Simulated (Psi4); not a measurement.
lithium hydride (HLi), singlet, geometry from GFN2-xTB (such geometries of metal compounds can be far from the true shape). Base run: B3LYP/3-21G (Psi4).

The Psi4 input:
```
memory 2 GB

molecule mol {
0 1
  Li   -0.000000   -0.000000   -0.343562
  H     0.000000    0.000000    1.030685
}

set basis 3-21g
set reference rks

energy('b3lyp')
print_variables()
```

Variants of this job, named by their change:

```csv
change,ΔE vs base (kcal/mol),<S^2>,SCF cycles,dipole (D)
base,0.000,0.000,6,5.25
charge = 1; multiplicity = 2,[?],0.750,4,-
charge = -1; multiplicity = 2,-1.85,0.750,8,-
charge = 1; multiplicity = 4,1622.6,3.750,5,-
charge = 2; multiplicity = 1,[?],0.000,4,-
charge = 0; multiplicity = 3,83.6,2.000,5,4.35
reference = unrestricted,0.000,0.000,6,5.25
charge = 0; multiplicity = 5,1461.2,6.000,5,3.81
```

Q: Some entries are withheld; supply them.

A: 
- charge = 1; multiplicity = 2, ΔE vs base (kcal/mol): 198.8
- charge = 2; multiplicity = 1, ΔE vs base (kcal/mol): 733.6

Open shells are given as the SCF converged; they aren't shown to be the lowest states, and a large step between rows can be another state.

All states are at the same geometry, so the differences are vertical. Another spin state of an ion may lie lower. Anions depend strongly on diffuse functions, and one that lies above the neutral species isn't bound at this level. A row whose <S^2> is well above S(S+1) is a mixture of spin states.
